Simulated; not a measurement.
Input (B3LYP-D3(BJ)/def2-TZVP):

Input:
```yaml
crystal:
  periodic: [false, false, false]
  atoms:
    - {symbol: C, position_ang: [-0.69888104, -0.04868123, -0.00743737]}
    - {symbol: C, position_ang: [0.71579612, 0.03732305, 0.00320297]}
    - {symbol: H, position_ang: [-1.31011576, 0.48515806, 0.70569731]}
    - {symbol: H, position_ang: [-1.23015857, -0.65225071, -0.72895264]}
    - {symbol: H, position_ang: [1.32630012, -0.64443947, 0.57738099]}
    - {symbol: H, position_ang: [1.24773297, 0.78860286, -0.56228099]}
basis:
  gaussian:
    orbitals: def2-TZVP
hamiltonian:
  xc: b3lyp
  dispersion: d3bj
magnetization: {spin_polarized: true, initial_magnetization: 2}
relax: {f_tol: 0.002, max_steps: 150}
```

End of the output:

```
relax step   5: F+E_penalty+E_count = -2136.77077556 eV  Δ(F+E_penalty+E_count) = -5.175e-6 eV  max|allowed force component| = 3.617e-4 eV/Å  Δτ_max = 0.0010 Å  (29 SCF iters, accepted)
integrals: 0.01 GiB planned
536 factors; their error is unknown
mean field: 0.22 GiB planned
mean field -2136.66494073 eV, -78.5209882884 hartree, gradient 1.6e-5 eV, S^2 2.004480; 1 other end points of the search recorded, 0 dependent functions left out
the calculation of the forces begins
reference -2136.66514577 eV, -78.5209958234 hartree; 9, 7 occupied and 77, 79 virtual orbitals, 536 factors
Total energy: -2136.77098060 eV, -78.5248851817 hartree
Atom 0 at    -0.711494    -0.049519    -0.007468 Å, force    -0.000346    -0.000012    -0.000001 eV/Å
Atom 1 at     0.728384     0.038090     0.003340 Å, force     0.000362     0.000009    -0.000000 eV/Å
Atom 2 at    -1.323092     0.488583     0.711163 Å, force     0.000015    -0.000102    -0.000283 eV/Å
Atom 3 at    -1.242529    -0.657140    -0.734679 Å, force     0.000007     0.000100     0.000285 eV/Å
Atom 4 at     1.339309    -0.648955     0.581941 Å, force    -0.000027     0.000170    -0.000259 eV/Å
Atom 5 at     1.260095     0.794654    -0.566687 Å, force    -0.000010    -0.000166     0.000258 eV/Å
Dipole moment:    -0.000000     0.000000    -0.000001 e Å
```
